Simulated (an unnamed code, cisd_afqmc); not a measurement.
Species: CHCl2, charge 0, doublet. CHCl2 (SMILES Cl[CH]Cl, doublet).
B3LYP-D3(BJ)/def2-TZVP minimum from the unnamed code:
```
C
H 1 1.0785
Cl 1 1.7039 2 117.35
Cl 1 1.7039 2 117.35 3 153.21
```
Charge 0, spin multiplicity 2.

Atomisation energy term by term, kcal/mol (programs: unnamed code, cisd_afqmc). Open shells are spin-unrestricted; no spin-orbit coupling. Cores are frozen in correlated methods. Rows without X2C or -DK are non-relativistic. AFQMC/CISD: phaseless, guided by CISD from CCSD amplitudes; bars are statistical, one sigma. Outlying blocks are dropped, and bars are widened where a walk drifts. Over all cases where full CI ran beside it in this data, AFQMC minus full CI had a median of +0.1 mEh and passed +0.4 mEh in a tenth of the cases. CBS(X,Y): correlation extrapolated as X^-3, Hartree-Fock from the larger set (Q,5: extrapolated as (X+1)exp(-9√X)). A bracket is a step between two methods taken in the basis named. '+ core + X2C': CCSD(T) terms for core correlation (cc-pwCVTZ, 1s frozen past Ne) and scalar relativity (cc-pVTZ-DK). For partners of very few electrons the exact lower level stands in for a higher one.

| term | basis | kcal/mol |
|---|---|---|
| Hartree-Fock | CBS(cc-pV(Q+d)Z,cc-pV(5+d)Z) | 182.59 |
| CCSD correlation | CBS(cc-pV(Q+d)Z,cc-pV(5+d)Z) | 77.15 |
| (T) | CBS(cc-pV(Q+d)Z,cc-pV(5+d)Z) | 8.19 |
| CCSDT(Q) - CCSD(T) | cc-pV(D+d)Z | 0.46 |
| core correlation | cc-pwCVTZ | 1.39 |
| scalar relativity | X2C, cc-pVTZ-DK | -0.57 |
| minus zero-point energy | B3LYP-D3(BJ)/def2-TZVP, harmonic | -9.72 |
| sum: D0 |  | 259.5 |

The step beyond CCSD(T) by other levels: AFQMC/CISD in cc-pV(D+d)Z 0.61 ± 0.27 kcal/mol.
